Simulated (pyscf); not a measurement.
`[F][GeH]([F])[F]` + `[FH]` → `[FH]` + `[F][GeH]([F])[F]` (four-centre exchange; singlet surface; F–Ge, F–H broken, F–H, F–Ge formed). Single points on ωB97X-D3(BJ)/def2-SVP structures (PySCF, gas phase). Energies in kJ/mol from the separated reactants.

| level | barrier | reaction energy |
|---|---|---|
| ωB97X-D3(BJ)/def2-TZVP | (withheld) | 0.0 |
| r²SCAN/def2-TZVP | (withheld) | 0.0 |
| B3LYP-D3(BJ)/def2-TZVP | 65.5 | 0.0 |
| PBE0-D3(BJ)/def2-TZVP | 61.0 | 0.0 |
| M06-2X/def2-TZVP | 64.6 | 0.0 |
| HF/def2-TZVP | 129.1 | 0.0 |

**Question.** Some entries are withheld; supply them.

**Answer.** 
- ωB97X-D3(BJ)/def2-TZVP, barrier: 67.0
- r²SCAN/def2-TZVP, barrier: 50.6

The functionals in the table span 16.4 kJ/mol in this barrier, from r²SCAN to ωB97X-D3(BJ). On the product side the descent ends in a complex, 20.9 kJ/mol under the separated species and 87.9 kJ/mol under the saddle at ωB97X-D3(BJ)/def2-TZVP. This is the saddle that the search found; another between the same sides may lie lower. Elements up to Kr have no core potential and no relativistic terms here.
